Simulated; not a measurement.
Input for the program: R-CCSD(T)/aug-cc-pVDZ on C2H2 (SMILES C#C) with ghost functions, monomers drawn apart or pushed together.

Input:
```yaml
crystal:
  periodic: [false, false, false]
  atoms:
    - {symbol: C, position_ang: [0.57984850, 0.20706780, -0.08788146]}
    - {symbol: C, position_ang: [-0.17331032, -0.55440019, 0.45032234]}
    - {symbol: H, position_ang: [1.24333082, 0.87422337, -0.58317410]}
    - {symbol: H, position_ang: [-0.83124366, -1.21117353, 0.97044363]}
basis:
  gaussian:
    orbitals: aug-cc-pVDZ
    ghost_atoms:
      - {symbol: O, position_ang: [-1.10549685, -0.93773567, 4.41334585]}
      - {symbol: C, position_ang: [-0.41531876, -0.07518282, 4.88534953]}
      - {symbol: O, position_ang: [0.39977092, 0.73332976, 4.20345867]}
      - {symbol: H, position_ang: [-0.36684247, 0.16159656, 5.95639138]}
      - {symbol: H, position_ang: [0.34656937, 0.51142644, 3.25139146]}
magnetization: {spin_polarized: false}
correlation: {method: ccsd_t, electrons: outside_noble_gas}
scf: {lower_state_search: off}
```

### Question
What total energy does the run end on?

### Answer
-77.1196 hartree (reference determinant -76.8287, T1 diagnostic 0.012).

### Question
How many basis functions does it have, and what does it roughly cost on one machine?

### Answer
151 functions; around 18 core-seconds (rough).
